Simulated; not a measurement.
Job for the program: R-CCSD(T)/aug-cc-pVTZ on NH3 (SMILES N).

Input:
```yaml
crystal:
  periodic: [false, false, false]
  atoms:
    - {symbol: N, position_ang: [-0.12720197, 0.24709477, 2.61554299]}
    - {symbol: H, position_ang: [-0.98319475, 0.76071413, 2.80691030]}
    - {symbol: H, position_ang: [-0.13814217, -0.61807304, 3.14894342]}
    - {symbol: H, position_ang: [0.66540018, 0.80760897, 2.91680029]}
basis:
  gaussian:
    orbitals: aug-cc-pVTZ
magnetization: {spin_polarized: false}
correlation: {method: ccsd_t, electrons: outside_noble_gas}
scf: {lower_state_search: off}
```

Task: What total energy does the run end on?

Result: -56.4802 hartree (reference determinant -56.2199, T1 diagnostic 0.008).
